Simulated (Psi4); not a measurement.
**MP2, SCS-MP2 and SOS-MP2 from spin components**

System: C2H3O2, charge -1, singlet (methyl formate deprotonated at its methyl group, [CH2-]OC=O, not acetate), at the geometry of the source list (a gas-phase anion, which may not be bound at this level). Level: MP2/pcseg-1 (Psi4). Sums are taken with unrounded values, so a last digit can differ.

Here is a job for Psi4.
```
memory 2 GB

molecule mol {
-1 1
  C    -1.055288   -0.067338    0.000000
  O    -0.835098   -1.261681    0.000000
  O    -0.124079    0.903369    0.000000
  H    -2.052439    0.391126    0.000000
  C     1.232820    0.413815    0.000000
  H     1.417042   -0.189644    0.889397
  H     1.417042   -0.189644   -0.889397
}

set basis pcseg-1
set reference rhf

energy('mp2')
print_variables()
```

It gave an SCF energy of -227.041563 Eh, a same-spin correlation energy of -0.173783 Eh and an opposite-spin one of -0.481877 Eh.

**Question.** Work out the MP2, SCS-MP2 (6/5 and 1/3) and SOS-MP2 (1.3 and 0) correlation and total energies.

**Answer.** MP2: -0.481877 + (-0.173783) = -0.655659 Eh, total -227.697222 Eh, as the program printed. SCS-MP2: 1.2 × (-0.481877) + (-0.173783)/3 = -0.636180 Eh, total -227.677743 Eh. SOS-MP2: 1.3 × (-0.481877) = -0.626440 Eh, total -227.668003 Eh. Opposite spins carry 73 % of the MP2 correlation; same-spin pairs are already kept apart by exchange.
